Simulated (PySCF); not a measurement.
Match the calculated data to a structure.

* Polarisability: 40.3 au [CAM-B3LYP/def2-SVPD]
* 13C NMR: chemical shifts (computed TMS as zero) by class: 156.5 (1 C), 112.5 (1 C) ppm [GIAO KT2/pcSseg-2]
* Valence photoelectron: vertical ionisation energy: 10.00 eV [ΔSCF CAM-B3LYP/def2-SVPD]
* Triplet: lowest triplet excitation (Tamm–Dancoff): 4.03 eV [TDA CAM-B3LYP/def2-SVPD]
* 1H NMR: chemical shifts (computed TMS as zero) by class: 7.13 (1 H), 6.21 (1 H) ppm [GIAO KT2/pcSseg-2]
* Rotational structure: rotational constants A, B, C: 54.624, 2.469, 2.362 GHz [PBE0-D3(BJ)/def2-SVP]
* UV, first state: lowest singlet excitation: 6.36 eV (195 nm, f = 0.004) [TDDFT CAM-B3LYP/def2-SVPD]
* Dipole: 0.15 D [CAM-B3LYP/def2-SVPD]
* XPS: Cl2p3/2 206.9, C1s 292.4, C1s 293.4, F1s 693.7, Cl1s 2829.5 eV [ΔSCF SCAN, pcX-2 on the ionised atom, pcseg-1 elsewhere, spin-free X2C, 2p3/2 from a spin–orbit splitting computed afterwards within the 2p shell]

Electronic properties: PySCF, gas phase, density fitting. Levels stand in brackets. Geometry: PBE0-D3(BJ)/def2-SVP; no solvent, vibrations or thermal averaging. NMR classes are plain means over equivalent atoms (diastereotopic ones count apart unless rotation or inversion swaps them), as if these changed places fast.

Question: Which candidate is it?
A. `F/C=C/Cl` (trans-1-chloro-2-fluoroethylene)
B. `FC(F)=CCl` (1-chloro-2,2-difluoroethylene)
C. `C=C(F)Cl` (1-chloro-1-fluoroethylene)

Answer: A. It is `F/C=C/Cl`. Numbering: `[F:1]/[CH:2]=[CH:3]/[Cl:4]`. Its formula, C2H2ClF, gives 1 degree of unsaturation: 0 rings and 1 π bond in the structure found. 2 carbons fall into 2 classes; from least to most shielded: vinylic C–F carbon [C2] (156.5 ppm), vinylic C–Cl carbon [C3] (112.5 ppm). Hydrogen classes from least to most shielded: 1 H on a vinylic C–F carbon, C2 (7.13 ppm), 1 H on a vinylic C–Cl carbon, C3 (6.21 ppm). The core levels belong to: Cl2p3/2 206.9 eV, vinyl chlorine [Cl4]; C1s 292.4 eV, vinylic C–Cl carbon [C3]; C1s 293.4 eV, vinylic C–F carbon [C2]; F1s 693.7 eV, vinyl fluorine [F1]; Cl1s 2829.5 eV, vinyl chlorine [Cl4]. The first electron is taken from the HOMO, whose largest Löwdin shares are 0.32 on the vinyl chlorine, 0.28 on the vinylic C–Cl carbon, 0.25 on the vinylic C–F carbon and 0.12 on the vinyl fluorine. The optimised geometry has point group Cs and is an asymmetric top.

The others, at the same levels:
- `C=C(F)Cl` fails: its computed core binding energies are Cl2p3/2 207.1, C1s 291.0, C1s 294.8, F1s 694.0, Cl1s 2829.7 eV, lowest singlet excitation is 6.79 eV (183 nm, f = 0.000) (against 6.36 eV) and vertical ionisation energy is 10.20 eV (against 10.00 eV).
- `FC(F)=CCl` fails: it has 1 hydrogen where the 1H data count 2; its computed core binding energies are Cl2p3/2 207.0, C1s 292.6, C1s 295.9, F1s 694.6, F1s 694.7, Cl1s 2829.7 eV, rotational constant A is 10.775 GHz (against 54.624 GHz) and smallest rotational constant is 1.886 GHz (against 2.362 GHz).

Run times: 8 timed runs behind this (inputs of 6 atoms) took 8 to 22 s of wall time each (median 13 s), on one thread of Arm Neoverse V1 (where recorded). Among them: KT2/pcSseg-2 NMR shielding, 9.6 s; TDDFT CAM-B3LYP/def2-SVPD (2 runs), 8 to 12 s each; PBE0-D3(BJ)/def2-SVP geometry optimisation (2 runs), 8.1 to 14 s each. This isn't a like-for-like benchmark. Some hosts were shared, so the times are rough.
